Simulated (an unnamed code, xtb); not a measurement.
# Isomers of C2H2P2 in order of energy

9 gas-phase structures of C2H2P2, found in a search over its isomers (lower ones may exist). Each was relaxed with GFN2-xTB:

A. `P=C=C=P`, a singlet
B. `[H]/P=C\C#P`, a singlet
C. a singlet given by its coordinates
D. `[H]/P=P\C#C`, a singlet
E. `C=PC#P`, a singlet
F. a singlet given by its coordinates
G. `[H]/P=P/C#C`, a singlet
H. `C1=PC=P1`, a singlet
I. `[H]/P=C1C=P/1`, a singlet

C (Å):

```xyz
6

C    -1.9765   -1.0534   -3.1126
C    -1.1912   -1.2435   -2.0728
P     0.3254   -0.7326   -1.2577
P    -0.9464   -2.1791   -0.5601
H    -2.8835   -1.6199   -3.2486
H    -1.7431   -0.3252   -3.8722
```

Close contacts (Å): C1–C2 1.32, C2–P3 1.80, C2–P4 1.80, P3–P4 2.05, C1–H5 1.08, C1–H6 1.08.

F (Å):

```xyz
6

C    -0.5486   -0.4921   -0.6601
C    -0.0808    0.8900   -0.4765
P     1.2585   -0.2957   -0.8592
P     0.1385   -0.1634    1.0022
H    -1.3807   -0.9725   -1.1246
H    -0.4201    1.8644   -0.7479
```

Close contacts (Å): C1–C2 1.47, C1–P3 1.83, C1–P4 1.83, C2–P3 1.83, C2–P4 1.83, P3–P4 2.18, C1–H5 1.07, C2–H6 1.07.

Question: Make a reasoned guess at their ranking by r2SCAN-D4/def2-SVP single-point energy.

Answer: Calculated order at r2SCAN-D4/def2-SVP: C (0.0), F (11.5), B (36.4), E (51.0), G (79.2), I (86.4), D (92.0), A (100.1), H (144.3) kJ/mol.

Energies above the lowest of each column, in kJ/mol; the last columns are at BLYP-D3(BJ)/def2-SVP geometries and were run for some of them only (a dash: not run or not comparable):

```csv
structure,GFN2-xTB,HF/STO-3G,r2SCAN-D4/def2-SVP,BLYP-D3(BJ)/def2-SVP,CCSD(T)/def2-TZVP
C,0.0,10.7,0.0,0.0,0.0
F,20.4,0.0,11.5,46.9,–
B,66.1,71.1,36.4,17.1,33.7
E,110.0,69.6,51.0,34.7,29.2
G,56.9,64.8,79.2,56.7,–
I,120.4,114.5,86.4,–,–
D,70.9,78.9,92.0,–,–
A,115.2,132.1,100.1,–,–
H,149.3,123.5,144.3,–,–
```

CCSD(T)/def2-TZVP puts C lowest of those it was run on; HF/STO-3G picks F. CCSD(T)/def2-TZVP orders those it was run on as C (0.0), E (29.2), B (33.7) kJ/mol. Some further structures that were screened fall inside this span and aren't listed. Frequencies (BLYP-D3(BJ)/def2-SVP) were run for B, C, E alone.

Over these structures GFN2-xTB departs from r2SCAN-D4/def2-SVP by 19.9 kJ/mol on average once a common shift is removed. The r2SCAN-D4/def2-SVP energy: about 1.7 s on a shared host (unnamed code).

Hardware for the timed runs behind this: one thread of Arm Neoverse V2. The machines were shared, and the unnamed code was a development build.
